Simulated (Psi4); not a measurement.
# CCD/6-31G(d) (density fitting, density fitting for correlation, Cartesian functions) run of CH3AlN− (SMILES [H][Al-]([H])([H])[C]#N)

What is the energy change on altering one bond length of CH3AlN− at CCD/6-31G* (density fitting, density fitting for correlation, Cartesian functions)? 

The results are computed with Psi4 1.11.

2 further runs of the same task are left out: 2 set aside as unsound or not needed.

## Step 1: The molecule

The species is CH3AlN− (6 atoms), meant as a singlet with charge -1. As SMILES, `[H][Al-]([H])([H])[C]#N`. Geometry: a GFN2-xTB relaxation, a rough one for these elements and not checked as a minimum.

Bond lengths: Al1–C2 2.026 Å, C2–N3 1.159 Å, Al1–H4 1.614 Å, Al1–H5 1.616 Å, Al1–H6 1.614 Å. Angles: Al1–C2–N3 178.7°, C2–Al1–H4 107.8°, C2–Al1–H5 108.1°, C2–Al1–H6 107.8°, H4–Al1–H5 111.0°, H4–Al1–H6 111.0°, H5–Al1–H6 111.0°.

## Step 2: A single-point energy at CCD/6-31G(d) (density fitting, density fitting for correlation, Cartesian functions)

ch3aln.xyz

```xyz
6
CH3AlN
Al    -0.006940     0.007910    -0.620420
C      0.003570    -0.008410     1.405440
N      0.029370    -0.033690     2.563760
H      1.527250     0.022600    -1.121070
H     -0.786890     1.336660    -1.107190
H     -0.766370    -1.325080    -1.120530
```

run_ase.py

```python
import numpy as np
from ase.calculators.psi4 import Psi4
from ase.io import read

atoms = read('ch3aln.xyz')
calc = Psi4(atoms=atoms, method='ccd', basis='6-31G*', memory='1600MB', num_threads=1, charge=-1, multiplicity=1, label='ch3aln')
calc.psi4.set_options({'scf_type': 'df', 'freeze_core': True, 'cc_type': 'df'})
atoms.calc = calc

print(f'energy: {atoms.get_potential_energy():.6f} eV')
```

On the command line:

```bash
$ python run_ase.py
```

ch3aln.dat:

```text
For method 'CCD', SCF Algorithm Type (re)set to DISK_DF.

   => Loading Basis Set <=

    Name: 6-31G*
    Role: ORBITAL
    Keyword: BASIS

         ---------------------------------------------------------
                                   SCF
                              RHF Reference
                        1 Threads,   1525 MiB Core
         ---------------------------------------------------------

  ==> Geometry <==

    Molecular point group: c1
    Full point group: C1

    Geometry (in Angstrom), charge = -1, multiplicity = 1:

       Center              X                  Y                   Z               Mass
    ------------   -----------------  -----------------  -----------------  -----------------
         AL          -0.011236609422     0.013709379118    -1.203387958131    26.981538530000
         C           -0.000726609422    -0.002610620882     0.822472041869    12.000000000000
         N            0.025073390578    -0.027890620882     1.980792041869    14.003074004430
         H            1.522953390578     0.028399379118    -1.704037958131     1.007825032230
         H           -0.791186609422     1.342459379118    -1.690157958131     1.007825032230
         H           -0.770666609422    -1.319280620882    -1.703497958131     1.007825032230

  Running in c1 symmetry.

  Rotational constants: A =      2.36137  B =      0.14728  C =      0.14728 [cm^-1]
  Rotational constants: A =  70792.17290  B =   4415.47680  C =   4415.24227 [MHz]
  Nuclear repulsion =   74.064801638187475

  Charge       = -1
  Multiplicity = 1
  Electrons    = 30
  Nalpha       = 15
  Nbeta        = 15

  ==> Algorithm <==

  SCF Algorithm Type is DISK_DF.
  DIIS enabled.
  MOM disabled.
  Fractional occupation disabled.
  Guess Type is SAD.
  Energy threshold   = 1.00e-08
  Density threshold  = 1.00e-08
  Integral threshold = 1.00e-12

  ==> Primary Basis <==

  Basis Set: 6-31G*
    Blend: 6-31G*
    Number of shells: 26
    Number of basis functions: 55
    Number of Cartesian functions: 55
    Spherical Harmonics?: false
    Max angular momentum: 2

   => Loading Basis Set <=

    Name: (6-31G* AUX)
    Role: JKFIT
    Keyword: DF_BASIS_SCF

  ==> Integral Setup <==

  ==> DiskDFJK: Density-Fitted J/K Matrices <==

    J tasked:                  Yes
    K tasked:                  Yes
    wK tasked:                  No
    Integrals threads:           1
    Memory [MiB]:             1144
    Algorithm:                Core
    Integral Cache:           SAVE
    Schwarz Cutoff:          1E-12
    Fitting Condition:       1E-10

   => Auxiliary Basis Set <=

  Basis Set: (6-31G* AUX)
    Blend: CC-PVDZ-JKFIT
    Number of shells: 111
    Number of basis functions: 367
    Number of Cartesian functions: 367
    Spherical Harmonics?: false
    Max angular momentum: 3

  Minimum eigenvalue in the overlap matrix is 2.2596721470E-03.
  Reciprocal condition number of the overlap matrix is 3.8904065838E-04.
    Using symmetric orthogonalization.

  ==> Pre-Iterations <==

  SCF Guess: Superposition of Atomic Densities via on-the-fly atomic UHF (no occupation information).

   -------------------------
    Irrep   Nso     Nmo
   -------------------------
     A         55      55
   -------------------------
    Total      55      55
   -------------------------

  ==> Iterations <==

                           Total Energy        Delta E     RMS |[F,P]|

   @DF-RHF iter SAD:  -334.53471282496309   -3.34535e+02   0.00000e+00
   @DF-RHF iter   1:  -335.96450749814466   -1.42979e+00   4.78241e-03 ADIIS/DIIS
   @DF-RHF iter   2:  -335.99553144343400   -3.10239e-02   3.23650e-03 ADIIS/DIIS
   @DF-RHF iter   3:  -336.00821860487440   -1.26872e-02   6.57615e-04 ADIIS/DIIS
   @DF-RHF iter   4:  -336.00914167126757   -9.23066e-04   1.95096e-04 ADIIS/DIIS
   @DF-RHF iter   5:  -336.00923863090526   -9.69596e-05   3.32316e-05 DIIS
   @DF-RHF iter   6:  -336.00924248929130   -3.85839e-06   7.30426e-06 DIIS
   @DF-RHF iter   7:  -336.00924268003223   -1.90741e-07   1.42420e-06 DIIS
   @DF-RHF iter   8:  -336.00924268612499   -6.09276e-09   2.32190e-07 DIIS
   @DF-RHF iter   9:  -336.00924268629592   -1.70928e-10   3.16109e-08 DIIS
   @DF-RHF iter  10:  -336.00924268629944   -3.52429e-12   8.53510e-09 DIIS
  Energy and wave function converged.

  ==> Post-Iterations <==

    Orbital Energies [Eh]
    ---------------------

    Doubly Occupied:

       1A    -58.248712     2A    -15.379620     3A    -11.054497
       4A     -4.671741     5A     -2.986627     6A     -2.985861
       7A     -2.985853     8A     -1.014746     9A     -0.477174
      10A     -0.374536    11A     -0.295530    12A     -0.282822
      13A     -0.282767    14A     -0.220886    15A     -0.220762

    Virtual:

      16A      0.297449    17A      0.311811    18A      0.311937
      19A      0.368062    20A      0.401821    21A      0.401883
      22A      0.505646    23A      0.563491    24A      0.571332
      25A      0.571749    26A      0.833979    27A      0.883529
      28A      0.883733    29A      0.965935    30A      0.965942
      31A      1.027550    32A      1.052502    33A      1.052565
      34A      1.107850    35A      1.278154    36A      1.278367
      37A      1.289049    38A      1.439937    39A      1.552280
      40A      1.553091    41A      1.628017    42A      1.982980
      43A      1.998625    44A      1.998634    45A      2.089320
      46A      2.090255    47A      2.478048    48A      2.478067
      49A      2.579301    50A      3.119835    51A      3.133415
      52A      3.135743    53A      3.550490    54A      4.543795
      55A      4.710481

    Final Occupation by Irrep:
              A
    DOCC [    15 ]
    NA   [    15 ]
    NB   [    15 ]

  @DF-RHF Final Energy:  -336.00924268629944

   => Energetics <=

    Nuclear Repulsion Energy =             74.0648016381874754
    One-Electron Energy =                -617.1838192665832139
    Two-Electron Energy =                 207.1097749420963225
    Total Energy =                       -336.0092426862994444

Computation Completed

Properties will be evaluated at   0.000000,   0.000000,   0.000000 [a0]

Properties computed using the SCF density matrix

 Multipole Moments:

 ------------------------------------------------------------------------------------
     Multipole            Electronic (a.u.)      Nuclear  (a.u.)        Total (a.u.)
 ------------------------------------------------------------------------------------

 L = 1.  Multiply by 2.5417464519 to convert [e a0] to [Debye]
 Dipole X            :          0.0200131           -0.0261192           -0.0061061
 Dipole Y            :         -0.0328268            0.0357196            0.0028928
 Dipole Z            :          3.9928589           -3.6686402            0.3242187
 Magnitude           :                                                    0.3242891

 ------------------------------------------------------------------------------------

	total time  =          1 seconds =       0.02 minutes
  Constructing Basis Sets for DFOCC...

   => Loading Basis Set <=

    Name: (6-31G* AUX)
    Role: JKFIT
    Keyword: DF_BASIS_SCF

   => Loading Basis Set <=

    Name: (6-31G* AUX)
    Role: RIFIT
    Keyword: DF_BASIS_CC

  Module DFOCC Options:
  ----------------------------------------------------------------------------
  ACTIVE                        => (empty)
  BASIS_RELATIVISTIC            => (empty)
  BENCH                         => (empty)
  CC_DIIS_MAX_VECS              => (empty)
  CC_DIIS_MIN_VECS              => (empty)
  CC_LAMBDA                     => (empty)
  CC_MAXITER                    => (empty)
  CC_TYPE                       => DF              !
  CHOLESKY                      => FALSE           !
  CHOLESKY_TOLERANCE            => (empty)
  CI_TYPE                       => (empty)
  COMPUT_S2                     => (empty)
  CUBEPROP_BASIS_FUNCTIONS      => (empty)
  CUBEPROP_FILEPATH             => (empty)
  CUBEPROP_ISOCONTOUR_THRESHOLD => (empty)
  CUBEPROP_ORBITALS             => (empty)
  CUBEPROP_TASKS                => (empty)
  CUBIC_BASIS_TOLERANCE         => (empty)
  CUBIC_BLOCK_MAX_POINTS        => (empty)
  CUBIC_GRID_OVERAGE            => (empty)
  CUBIC_GRID_SPACING            => (empty)
  CUTOFF                        => (empty)
  DDX                           => (empty)
  DEBUG                         => (empty)
  DERTYPE                       => (empty)
  DF_BASIS_CC                   => (empty)
  DIE_IF_NOT_CONVERGED          => (empty)
  DKH_ORDER                     => (empty)
  DOCC                          => (empty)
  DO_DIIS                       => (empty)
  DO_LEVEL_SHIFT                => (empty)
  DO_SCS                        => FALSE           !
  DO_SOS                        => FALSE           !
  E3_SCALE                      => (empty)
  EKT_IP                        => (empty)
  EXTERNAL_POTENTIAL_SYMMETRY   => (empty)
  E_CONVERGENCE                 => 1e-06           !
  FREEZE_CORE                   => 1               !
  FREEZE_CORE_POLICY            => (empty)
  FROZEN_DOCC                   => (empty)
  FROZEN_UOCC                   => (empty)
  HESS_TYPE                     => (empty)
  INTEGRAL_CUTOFF               => (empty)
  INTEGRAL_PACKAGE              => (empty)
  LEVEL_SHIFT                   => (empty)
  LINEQ_SOLVER                  => (empty)
  LITERAL_CFOUR                 => (empty)
  LS_THC_BASIS_TOLERANCE        => (empty)
  LS_THC_DF                     => (empty)
  LS_THC_PRUNING_SCHEME         => (empty)
  LS_THC_RADIAL_POINTS          => (empty)
  LS_THC_SPHERICAL_POINTS       => (empty)
  LS_THC_S_EPSILON              => (empty)
  LS_THC_WEIGHTS_TOLERANCE      => (empty)
  MAT_NUM_COLUMN_PRINT          => (empty)
  MAX_MOGRAD_CONVERGENCE        => (empty)
  MAX_RADIAL_MOMENT             => (empty)
  MBIS_D_CONVERGENCE            => (empty)
  MBIS_MAXITER                  => (empty)
  MBIS_PRUNING_SCHEME           => (empty)
  MBIS_RADIAL_POINTS            => (empty)
  MBIS_SPHERICAL_POINTS         => (empty)
  MOLDEN_WITH_VIRTUAL           => (empty)
  MOLDEN_WRITE                  => (empty)
  MO_DIIS_NUM_VECS              => (empty)
  MO_MAXITER                    => (empty)
  MO_STEP_MAX                   => (empty)
  MP2_AMP_TYPE                  => (empty)
  MP2_OS_SCALE                  => (empty)
  MP2_SOS_SCALE                 => (empty)
  MP2_SOS_SCALE2                => (empty)
  MP2_SS_SCALE                  => (empty)
  MP2_TYPE                      => (empty)
  MP_TYPE                       => (empty)
  NAT_ORBS                      => FALSE           !
  NUM_FROZEN_DOCC               => (empty)
  NUM_FROZEN_UOCC               => (empty)
  NUM_GPUS                      => (empty)
  OCC_ORBS_PRINT                => (empty)
  OEPROP                        => (empty)
  OO_SCALE                      => (empty)
  OPT_METHOD                    => (empty)
  ORBITAL_OPTIMIZER_PACKAGE     => (empty)
  ORB_OPT                       => FALSE           !
  ORB_RESP_SOLVER               => (empty)
  ORTH_TYPE                     => (empty)
  PARENT_SYMMETRY               => (empty)
  PCG_BETA_TYPE                 => (empty)
  PCG_CONVERGENCE               => (empty)
  PCG_MAXITER                   => (empty)
  PCM                           => (empty)
  PE                            => (empty)
  PPL_TYPE                      => (empty)
  PRINT                         => (empty)
  PRINT_NOONS                   => (empty)
  PROPERTIES                    => (empty)
  PROPERTIES_ORIGIN             => (empty)
  PUREAM                        => (empty)
  QCHF                          => (empty)
  QC_MODULE                     => (empty)
  RAS1                          => (empty)
  RAS2                          => (empty)
  RAS3                          => (empty)
  RAS4                          => (empty)
  READ_SCF_3INDEX               => (empty)
  REGULARIZATION                => (empty)
  REG_PARAM                     => (empty)
  RELATIVISTIC                  => (empty)
  REMP_A                        => (empty)
  RESTRICTED_DOCC               => (empty)
  RESTRICTED_UOCC               => (empty)
  RMS_MOGRAD_CONVERGENCE        => (empty)
  R_CONVERGENCE                 => (empty)
  SCF_TYPE                      => DISK_DF         !
  SCREENING                     => (empty)
  SCS_TYPE                      => (empty)
  SOCC                          => (empty)
  SOS_TYPE                      => (empty)
  TRIPLES_IABC_TYPE             => (empty)
  WFN                           => (empty)
  WFN_TYPE                      => DF-CCD          !
  WRITER_FILE_LABEL             => (empty)
  ZORA_BASIS_TOLERANCE          => (empty)
  ZORA_NR_DEBUG                 => (empty)
  ZORA_PRUNING_SCHEME           => (empty)
  ZORA_RADIAL_POINTS            => (empty)
  ZORA_SPHERICAL_POINTS         => (empty)

	For this residual convergence, default PCG convergence is:     1.00e-07
	For this energy convergence, default residual convergence is:     3.16e-07

 ==============================================================================
 ==============================================================================
 ==============================================================================

                       DF-CCD

 ==============================================================================
 ==============================================================================
 ==============================================================================

	MO spaces...

	 FC   OCC   VIR   FV
	----------------------
	  7    8    40    0

	Number of basis functions in the DF-CC basis: 230

	Total memory requirement for DF+CC int:      6.61 MB
	Memory for high mem Wabef algorithm   :     12.01 MB
	I will use the HIGH_MEM Wabef algorithm!

	Computing DF-MP2 energy ...
	=======================================================================
	Nuclear Repulsion Energy (a.u.)    :    74.06480163818748
	DF-HF Energy (a.u.)                :  -336.00924268629944
	REF Energy (a.u.)                  :  -336.00924268629944
	DF-MP2 Correlation Energy (a.u.)   :    -0.34038548990833
	DF-MP2 Total Energy (a.u.)         :  -336.34962817620777
	=======================================================================

 ==============================================================================
 ================ Performing DF-CCD iterations... =============================
 ==============================================================================

  Iter       E_corr                  DE                 T2 RMS
  ----   ----------------      ----------------       ----------
   1      -0.3456890321         -0.0053035422         1.81e-04
   2      -0.3575860373         -0.0118970051         6.62e-05
   3      -0.3588575055         -0.0012714682         2.04e-05
   4      -0.3591419845         -0.0002844790         6.93e-06
   5      -0.3592003171         -0.0000583326         1.73e-06
   6      -0.3592105110         -0.0000101940         5.51e-07
   7      -0.3592125676         -0.0000020566         9.06e-08
   8      -0.3592132750         -0.0000007074         2.72e-08

 ==============================================================================
 ===================== DF-CCD ITERATIONS ARE CONVERGED ========================
 ==============================================================================

	=======================================================================
	================ CCD FINAL RESULTS ====================================
	=======================================================================
	Nuclear Repulsion Energy (a.u.)    :    74.06480163818748
	SCF Energy (a.u.)                  :  -336.00924268629944
	REF Energy (a.u.)                  :  -336.00924268629944
	DF-CCD Correlation Energy (a.u.)   :    -0.35921327504189
	DF-CCD Total Energy (a.u.)         :  -336.36845596134134
	=======================================================================

	total time  =          0 seconds =       0.00 minutes
```

The script printed:

```text
energy: -9153.051902 eV
```

Wall time 3.6 s (1 thread of AMD EPYC 7B13 (Zen 3), shared host); peak memory 0.2 GiB.

(Part 1 of 2 ends here.)
